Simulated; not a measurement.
**[AlH₂···H···SiH], doublet: transfer scan**

Starting geometry:

```yaml
atoms:
  - { symbol: Al, position_ang: [-1.8922, 0.0252, 0.0000] }
  - { symbol: H, position_ang: [-2.6851, 1.3986, 0.0000] }
  - { symbol: H, position_ang: [-2.6851, -1.3482, 0.0000] }
  - { symbol: H, position_ang: [-0.3064, 0.0252, 0.0000] }
  - { symbol: Si, position_ang: [1.9378, 0.0252, 0.0000] }
  - { symbol: H, position_ang: [2.3342, -1.4543, 0.0000] }
```

From there H4 is moved from one fragment to the other while all else, the fragments' distance too, stays fixed; atoms are numbered as listed. Energies are in eV, counted from the starting geometry at the same level.

Basis cc-pVDZ. Correlated methods freeze the noble-gas cores. R marks a restricted (for open shells ROHF) determinant, U an unrestricted one.

Coupled cluster chose its determinant by trial CCSD, here up to 0.07 eV above the lowest Hartree–Fock solution of its kind, and MP2 stands on that determinant too. For open shells CISD is restricted-active-space CI with the open shells as a complete middle space. A value is left out where its run failed or describes another state than the reference as far as symmetry and spin tell, or, spin-broken singlets apart, can't be checked.

Full CI isn't at hand for all of this; UCCSDT(Q) serves as the reference, and is uncertain by about the last step of the cluster series. The frozen core follows each run's orbitals, which can shift R against U totals by a few meV.

| distance Al1-H4 (Å) | UCCSDT(Q) | error RMP2 | error UMP2 | error CISD | error RCCSD | error UCCSD(T) | error BCCD(T) |
| --- | --- | --- | --- | --- | --- | --- | --- |
| 1.475 | 0.136 | 0.000 | 0.001 | -0.011 | -0.007 | -0.002 | -0.002 |
| 1.586 | 0.000 | 0.000 | 0.000 | 0.000 | 0.000 | 0.000 | 0.000 |
| 1.701 | 0.019 | 0.003 | 0.003 | 0.016 | 0.010 | 0.003 | 0.002 |
| 1.816 | 0.131 | 0.010 | 0.010 | 0.038 | 0.022 | 0.006 | 0.006 |
| 1.930 | 0.290 | 0.024 | 0.023 | 0.067 | 0.039 | 0.012 | 0.011 |
| 2.045 | 0.471 | 0.049 | 0.042 | 0.109 | 0.064 | 0.020 | 0.021 |
| 2.160 | 0.664 | 0.090 | 0.163 | 0.170 | 0.101 | 0.040 | 0.037 |
| 2.275 | – | – | – | – | – | – | – |
| 2.390 | – | – | – | – | – | – | – |

Errors are those of relative energies. In total energy the starting point itself misses UCCSDT(Q) by: RMP2 1.400, UMP2 1.419, CISD 0.591, RCCSD 0.131, UCCSD(T) 0.033, BCCD(T) 0.032 eV.

Spread of the error over the points with a reference, to 2.160 Å (largest less smallest): BCCD(T) 0.039, UCCSD(T) 0.042, RMP2 0.090, RCCSD 0.108, UMP2 0.163, CISD 0.181 eV.

Timing: 168 timed runs behind this (inputs of 6 atoms) took 1.3 s to 3.9 min of wall time each (median 8.3 s), on one thread of Arm Neoverse V1. For example: BCCD(T)/cc-pVDZ (9 runs), 4.9 to 16 s each; CCSD(T)/cc-pVDZ (17 runs), 5 to 27 s each; CCSDT(Q)/cc-pVDZ (18 runs), 51 s to 3.9 min each. Launch command: `dft run in.yaml --threads 1 --pin off --events-out ev --progress --plain --max-ram 2393MiB`. The times give a sense of scale, and aren't a controlled comparison. The hosts were shared, and the program was a development build.
